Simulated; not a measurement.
Consider the isomerisation: `CC(C)C=O` → `CCCC=O`.

Computed with an electronic-structure code on PBE0-D4/def2-TZVP structures; ΔE is electronic, products minus reactants. CBS: MP2 limit from def2 TZ/QZ plus the TZ coupled-cluster correction, frozen cores. DFT in def2-TZVPP. One conformer a species, not always the lowest.

```tsv
level	ΔE (kJ/mol)
PBE-D4	3.0
B97M-V	3.4
PBE-QIDH	3.7
revPBE	0.2
r2SCAN	3.3
CCSD(T)/def2-SVP	4.8
HF/def2-TZVPP	0.0
HF/CBS(def2)	-0.2
```

Q: What does CCSD(T)/CBS give? (Estimate.)

A: The calculation gave: +4.7 kJ/mol. The listed levels differ from it by -1.7, -1.3, -1.0, -4.5, -1.4, 0.1, -4.7, -4.9 kJ/mol.

Q: What do rigid-rotor, harmonic-oscillator terms from PBE0-D4/def2-TZVP frequencies (298.15 K, 1 bar) make of the CCSD(T)/CBS value? (Best estimate.)

A: The calculation gave: ΔZPE = +0.8 kJ/mol, ΔH = +5.3 kJ/mol, ΔS = 2 J/(mol·K), ΔG = +4.8 kJ/mol.

Largest T1 diagnostic among the species: 0.012.

In def2-TZVPP, CCSD(T) changes the Hartree–Fock value by +5.0 kJ/mol (the triples alone add +1.0 kJ/mol) and MP2 changes it by +6.3 kJ/mol. Leaving LDA and LC-ωPBE aside and taking each functional with its dispersion term where it has one, the values, not all of them listed here, spread over 1.5 kJ/mol, from HSE06-D4 to revPBE-D4.

CCSD(T)/CBS has its own doubt, a few kJ/mol and more with outer-core shells, so smaller differences from it don't rank the levels.

Wall-clock times of runs on species here (13 atoms): revPBE-D4/def2-TZVPP single point (2 runs), 1.9 to 2 s each; PBE0-D4/def2-TZVPP single point (2 runs), 2.1 to 2.5 s each; B97M-V/def2-TZVPP single point (2 runs), 5.5 to 8.5 s each; CCSD(T)/def2-TZVPP single point (2 runs), 1.7 to 3.3 min each. They ran on 4 threads of Arm Neoverse V2 or Intel Xeon Platinum 8375C. The hosts were shared with other jobs. The program was a development build.
